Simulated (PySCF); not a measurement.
Method: PBE0-D3(BJ)/def2-TZVP // PBE0-D3(BJ)/def2-SVP (PySCF). Gas-phase values, no solvent. Delta-SCF ions had no search for a lower state. 

Reference species (SMILES): `C#N` (neutral, multiplicity 1).

```json
{
  "S1 oscillator strength": "0.000",
  "vertical ionisation energy (Delta-SCF)": "13.58 eV",
  "dipole_moment": "3.05 D"
}
```

Changed species: `c1ccncc1` (free base pyridine; the reference has free base NCH).

**Question.** Predict the effect on the S1 oscillator strength, vertical ionisation energy (Delta-SCF) and dipole moment.

**Answer.** the S1 oscillator strength hardly moves; the vertical ionisation energy (Delta-SCF) falls by 4.13 eV, to 9.45 eV; the dipole moment falls by 0.84 D, to 2.21 D.
